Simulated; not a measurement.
Gas-phase enthalpy of formation at 298 K, by the atomisation route, of C=CCCCCC (SMILES; C7H14, hept-1-ene). Each molecule is optimised on its own at B3LYP-D3(BJ)/def2-TZVP, one conformer each, not searched for the lowest. Correlated levels leave the core frozen unless marked. Open shells are spin-unrestricted. Spin-orbit coupling is left out. No relativistic terms. CBS(X,Y): correlation extrapolated as X^-3; Hartree-Fock from the larger set. The bracket is a focal-point correction in the basis named. Thermal terms are rigid-rotor harmonic-oscillator values from B3LYP-D3(BJ) frequencies at 298.15 K and 1 atm. 1 Eh = 627.5095 kcal/mol.

```csv
species,count,"E, RI-MP2/CBS(aug-cc-pVTZ,aug-cc-pVQZ)+[CCSD(T)-MP2]/aug-cc-pVTZ (Eh)","E, PBE/def2-TZVPD (Eh)",measured ΔHf at 0 K (kcal/mol),H(298) - H(0) of the element (kcal/mol)
C=CCCCCC,1,-274.78625,-274.85704,-,-
C atom,7,-37.79159,-37.79605,169.98,0.25
H atom,14,-0.49995,-0.49962,51.63,1.01
```

Molecule: zero-point energy 121.43, H(298) - H(0) 6.38 kcal/mol. The route leaves out scalar relativity and anharmonic zero-point terms, the atoms' spin-orbit terms, and in the frozen-core level the core correlation. Atomic data: G2/97 table in ASE.

Measured: -14.9 kcal/mol (CRC Handbook, as tabulated in the package chemicals). This is an older compilation, not checked against later work.

**Question.** Work out De, D0 and ΔHf at 0 and 298 K at both levels, and their errors against the measured value.

**Answer.** 
The atoms' values sum to 1912.68 (0 K) and 15.89 (thermal), in kcal/mol.
- RI-MP2/CBS(aug-cc-pVTZ,aug-cc-pVQZ)+[CCSD(T)-MP2]/aug-cc-pVTZ: De = 2036.78; D0 = 2036.78 - 121.43 = 1915.35; ΔHf(0 K) = 1912.68 - 1915.35 = -2.67; ΔHf(298 K) = -2.67 + 6.38 - 15.89 = -12.18; error +2.7.
- PBE/def2-TZVPD: De = 2064.51; D0 = 2064.51 - 121.43 = 1943.08; ΔHf(0 K) = 1912.68 - 1943.08 = -30.40; ΔHf(298 K) = -30.40 + 6.38 - 15.89 = -39.91; error -25.0.
